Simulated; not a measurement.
The input, for the program:

```yaml
crystal:
  periodic: [false, false, false]
  atoms:
    - {symbol: C, position_ang: [0.000000, 0.000000, 0.794175]}
    - {symbol: C, position_ang: [0.000000, 0.000000, -0.427825]}
    - {symbol: Si, position_ang: [0.000000, 0.000000, -2.227125]}
    - {symbol: H, position_ang: [0.000000, 0.000000, 1.860775]}
basis:
  gaussian: {orbitals: cc-pVDZ, point_charges: [{charge: 0.50, position_ang: [4.251, 0.786, 0.156]}]}
total_charge: 1
magnetization: {spin_polarized: true, initial_magnetization: 0}
correlation: {method: bccd, electrons: outside_noble_gas, diis_vectors: 4}
scf: {lower_state_search: off}
```

```sh
$ dft run in.yaml --threads 1 --pin off --events-out ev --progress --plain --max-ram 2393MiB
```

The program prints:

```
these checks for a lower state are left out or cut short: stability, starts, cluster_reference, orbital_swaps, neighbouring_geometries, increment
495 factors; integrals over basis functions are off by at most 1.3e-3 eV
mean field evaluation 1: about -9922.7488 eV, gradient 2.6e1 eV
mean field evaluation 2: about -9922.7540 eV, gradient 2.6e1 eV
mean field evaluation 4: about -9927.3878 eV, gradient 2.3e0 eV
mean field evaluation 8: about -9927.4406 eV, gradient 9.7e-4 eV
mean field -9927.44055413 eV, -364.8267113033 hartree, gradient 1.5e-6 eV, S^2 0.000000; 0 other end points of the search recorded, 0 dependent functions left out
7 core orbitals not correlated: weight in the atoms' cores, before any rotation towards them, 1.000 or more for the frozen orbitals, at most 0.000 for the correlated occupied ones
reference -9927.44055413 eV, -364.8267113033 hartree; 6, 6 occupied and 38, 38 virtual orbitals, 495 factors
second order -8.22616263 eV of doubles, -0.00000000 eV of singles
cycle   1  -8.40649857 eV  change   -1.8e-1 eV  update   1.0e-1
cycle   2  -8.75190791 eV  change   -3.5e-1 eV  update   3.5e-2
cycle   3  -8.84422200 eV  change   -9.2e-2 eV  update   1.8e-2
cycle   4  -8.84725732 eV  change   -3.0e-3 eV  update   5.6e-3
cycle   5  -8.84889233 eV  change   -1.6e-3 eV  update   2.1e-3
cycle   6  -8.84968174 eV  change   -7.9e-4 eV  update   5.5e-4
cycle   7  -8.84954435 eV  change    1.4e-4 eV  update   3.0e-4
cycle   8  -8.84993796 eV  change   -3.9e-4 eV  update   1.1e-4
cycle   9  -8.84992254 eV  change    1.5e-5 eV  update   3.4e-5
cycle  10  -8.84996100 eV  change   -3.8e-5 eV  update   1.7e-5
cycle  11  -8.84997500 eV  change   -1.4e-5 eV  update   7.7e-6
cycle  12  -8.84997628 eV  change   -1.3e-6 eV  update   3.8e-6
Total energy: -9936.29053041 eV, -365.1519419331 hartree
Checks for a lower state left out: stability, starts, cluster_reference, orbital_swaps, neighbouring_geometries, increment
```

Ran on 1 thread of Arm Neoverse V1, shared host: 1.3 s wall, 0.16 GiB peak host memory.
